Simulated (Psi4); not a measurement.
**SiH3O2 (SMILES O[SiH]O) at UB3LYP/6-31G(d) (Cartesian functions)**

Aim: the energy change on altering one bond length of SiH3O2 at UB3LYP/6-31G* (Cartesian functions), from 2 runs. 

The calculation is run with Psi4 1.11.

1 further run of the same task is left out (set aside as unsound or not needed).

### 1 The system as given

SiH3O2: 6 atoms, total charge 0, spin state doublet. As SMILES, `O[SiH]O`. The coordinates come from a PBE0-D4/def2-TZVP relaxation. This is one conformer, not always the lowest.

Bond lengths: O1–Si2 1.652 Å, Si2–O3 1.641 Å, O1–H4 0.958 Å, Si2–H5 1.496 Å, O3–H6 0.959 Å. Angles: O1–Si2–O3 107.5°, O1–Si2–H5 112.0°, O3–Si2–H5 104.2°, Si2–O1–H4 117.1°, Si2–O3–H6 117.2°.

### 2 The energy at UB3LYP/6-31G(d) (Cartesian functions)

calc.in reads:

```
memory 1600 mb

molecule {
  0 2
  O
  Si 1 R2
  O 2 R3 1 A3
  H 1 R4 2 A4 3 D4
  H 2 R5 3 A5 1 D5
  H 3 R6 2 A6 5 D6

  R2 = 1.65214
  R3 = 1.640607
  A3 = 107.54168
  R4 = 0.958474
  A4 = 117.10386
  D4 = -159.04364
  R5 = 1.496266
  A5 = 104.15155
  D5 = 119.06133
  R6 = 0.959144
  A6 = 117.23095
  D6 = 167.64483
  symmetry c1
  no_reorient
  no_com
}

set globals {
  reference            uks
  puream               false
  e_convergence        1e-09
  d_convergence        1e-08
  scf_type             pk
  dft_radial_points    99
  dft_spherical_points 590
  maxiter              200
}

energy_value, wavefunction = energy('b3lyp/6-31G*', return_wfn=True)
oeprop(wavefunction, 'LOWDIN_CHARGES', 'WIBERG_LOWDIN_INDICES', 'QUADRUPOLE')
```

The run is started by

```console
$ psi4 calc.in calc.out -n 1
```

calc.out:

```text
[...]
  Running in c1 symmetry.
[...]
  Nuclear repulsion =  111.609008447001202
[...]
  Multiplicity = 2
[...]
  Nalpha       = 17
  Nbeta        = 16
[...]
    Number of basis functions: 55
[...]
   @UKS iter   1:  -441.45884465218359   -2.04394e-01   1.62821e-02 DIIS/ADIIS
[...]
   @UKS iter  12:  -441.75887747220020   -3.69482e-12   6.55336e-09 DIIS
[...]
   @S^2 Observed:                7.516033719E-01
[...]
    Orbital Energies [Eh]
    ---------------------
    Alpha Occupied:
       1A    -66.164456     2A    -19.158068     3A    -19.155915
       4A     -5.308954     5A     -3.669677     6A     -3.667803
       7A     -3.665866     8A     -1.020225     9A     -1.000559
      10A     -0.577412    11A     -0.519993    12A     -0.426494
      13A     -0.394077    14A     -0.364724    15A     -0.342396
      16A     -0.329068    17A     -0.191104
    Alpha Virtual:
      18A      0.027798    19A      0.041372    20A      0.112576
      21A      0.125305    22A      0.153339    23A      0.200474
      24A      0.247573    25A      0.339050    26A      0.352149
[...]
  @UKS Final Energy:  -441.75887747220020
   => Energetics <=
    Nuclear Repulsion Energy =            111.6090084470012016
    One-Electron Energy =                -832.4419266820766552
    Two-Electron Energy =                 310.7962640228581677
    DFT Exchange-Correlation Energy =     -31.7222232599829184
    Empirical Dispersion Energy =           0.0000000000000000
    VV10 Nonlocal Energy =                  0.0000000000000000
    Total Energy =                       -441.7588774722001972
[...]
 Multipole Moments:
 ------------------------------------------------------------------------------------
     Multipole            Electronic (a.u.)      Nuclear  (a.u.)        Total (a.u.)
 ------------------------------------------------------------------------------------
 L = 1.  Multiply by 2.5417464519 to convert [e a0] to [Debye]
 Dipole X            :          0.8942456           -0.2885283            0.6057174
 Dipole Y            :         -0.0759500            0.4131409            0.3371909
 Dipole Z            :          0.0301886           -0.4525020           -0.4223133
 Magnitude           :                                                    0.8117511
 L = 2.  Multiply by 1.3450342976 to convert [e a0^2] to [Debye ang]
 Quadrupole XX       :        -25.9593488            7.5278694          -18.4314793
 Quadrupole XY       :          5.7843989           -7.0597654           -1.2753665
[...]
```

Run time: 20 s. Hardware: 1 thread of Intel Xeon Platinum 8259CL at 2.50GHz (Skylake/Cascade Lake), shared host; peak memory 0.72 GiB.

### 3 The distorted shape: energy and forces at UB3LYP/6-31G(d) (Cartesian functions)

h3o2si.xyz reads:

```xyz
6
H3O2Si
O     -1.293016    -0.469155    -0.422702
Si     0.252084     0.057545    -0.677302
O      1.071000     0.255000     1.010900
H     -1.732116    -0.904755    -1.154902
H      0.286984     1.433545    -1.264002
H      0.987700    -0.475200     1.627200
```

h3o2si.py reads:

```python
import psi4

psi4.set_memory(1600000000)
psi4.set_num_threads(1)
psi4.core.set_output_file('run.log', False)

with open('h3o2si.xyz') as f:
    atoms = ''.join(f.readlines()[2:])
molecule = psi4.geometry('0 2\n' + atoms + 'symmetry c1')

options = {'basis': '6-31G*', 'reference': 'uks', 'puream': False, 'e_convergence': 1e-09, 'd_convergence': 1e-08, 'scf_type': 'pk', 'dft_radial_points': 99, 'dft_spherical_points': 590, 'maxiter': 200}
psi4.set_options(options)

energy_value = psi4.gradient("b3lyp")
print('gradient / Eh bohr^-1')
print(energy_value.np.round(6))
```

The run is started by

```console
$ python h3o2si.py
```

run.log (excerpt; [...] marks lines left out):

```text
[...]
  Running in c1 symmetry.
[...]
  Nuclear repulsion =  105.365919790254523
[...]
  Multiplicity = 2
[...]
  Nalpha       = 17
  Nbeta        = 16
[...]
    Number of basis functions: 55
[...]
   @UKS iter   1:  -441.43231318624299   -3.59902e-01   1.63419e-02 DIIS/ADIIS
[...]
   @UKS iter  13:  -441.73963382675305   -2.61480e-12   7.01182e-09 DIIS
[...]
   @S^2 Observed:                7.520400468E-01
[...]
  @UKS Final Energy:  -441.73963382675305
   => Energetics <=
    Nuclear Repulsion Energy =            105.3659197902545230
    One-Electron Energy =                -820.0038095231773241
    Two-Electron Energy =                 304.5567261433844806
    DFT Exchange-Correlation Energy =     -31.6584702372147611
    Empirical Dispersion Energy =           0.0000000000000000
    VV10 Nonlocal Energy =                  0.0000000000000000
    Total Energy =                       -441.7396338267530496
[...]
 Multipole Moments:
 ------------------------------------------------------------------------------------
     Multipole            Electronic (a.u.)      Nuclear  (a.u.)        Total (a.u.)
 ------------------------------------------------------------------------------------
 L = 1.  Multiply by 2.5417464519 to convert [e a0] to [Debye]
 Dipole X            :          0.1141177           -0.5616644           -0.4475467
 Dipole Y            :         -0.8416730            0.1299887           -0.7116844
 Dipole Z            :         -0.3769799           -0.2873836           -0.6643635
 Magnitude           :                                                    1.0715276
[...]
  -Total Gradient:
     Atom            X                  Y                   Z
    ------   -----------------  -----------------  -----------------
       1        0.004493695986    -0.002595646400    -0.008651816855
       2       -0.038248932083    -0.000996615893    -0.063597941458
       3        0.025887217547    -0.010412497838     0.068398121198
       4        0.003864295098     0.004652529255     0.006874939130
       5       -0.001092861527    -0.002355686888    -0.002690263137
       6        0.005103427916     0.011721125401    -0.000336977930
[...]
```

The script printed:

```text
gradient / Eh bohr^-1
[[ 0.004494 -0.002596 -0.008652]
 [-0.038249 -0.000997 -0.063598]
 [ 0.025887 -0.010412  0.068398]
 [ 0.003864  0.004653  0.006875]
 [-0.001093 -0.002356 -0.00269 ]
 [ 0.005103  0.011721 -0.000337]]
```

Wall time 24 s (1 thread of Intel Xeon Platinum 8259CL at 2.50GHz (Skylake/Cascade Lake), shared host); peak memory 0.71 GiB.

### 4 Results

Level: UB3LYP/6-31G* (Cartesian functions).

| quantity | value |
| --- | --- |
| first shape: total energy | -441.75888 Eh |
| first shape: dipole moment | 2.06 D |
| first shape: HOMO energy (highest over α and β) | -5.20 eV |
| first shape: LUMO energy (lowest over α and β) | -2.12 eV |
| first shape: ⟨S²⟩ | 0.752 |
| distorted shape: total energy | -441.73963 Eh |
| distorted shape: dipole moment | 2.72 D |
| distorted shape: HOMO energy (highest over α and β) | -5.63 eV |
| distorted shape: LUMO energy (lowest over α and β) | -2.61 eV |
| distorted shape: ⟨S²⟩ | 0.752 |
| distorted shape: largest force on an atom | 3.817 eV/Å |
| energy change with the Si2–O3 bond stretched from 1.641 to 1.887 Å | 0.524 eV |

In words: With the Si2–O3 bond stretched from 1.641 to 1.887 Å the energy rises by 0.52 eV (12.1 kcal/mol). The first shape isn't relaxed at this level, so the change isn't measured from a minimum.
